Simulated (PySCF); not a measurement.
These are PBE-D3(BJ)/def2-TZVP // B3LYP-D3(BJ)/def2-TZVP (PySCF) values and carry that method's errors. Isolated molecules, 0 K electronic values unless said otherwise. One relaxed conformer stands for a flexible species; it need not be the lowest. Delta-SCF ions had no search for a lower state. 

Reference species (SMILES): `C=CC(C)=O` (C–C–C–O torsion 0°) (neutral, multiplicity 1).

* **LUMO**: -2.68 eV
* **S1 oscillator strength**: 0.000
* **HOMO–LUMO gap**: 3.03 eV
* **vertical ionisation energy (Delta-SCF)**: 9.34 eV

Changed species: `C=C` (X = H; the reference has X = acetyl).

Problem. Give the shifts of the LUMO, S1 oscillator strength, HOMO–LUMO gap and vertical ionisation energy (Delta-SCF).

Solution. the LUMO goes up by 1.74 eV, to -0.94 eV; the S1 oscillator strength stays essentially unchanged; the HOMO–LUMO gap increases by 2.79 eV, to 5.82 eV; the vertical ionisation energy (Delta-SCF) rises by 1.34 eV, to 10.68 eV.
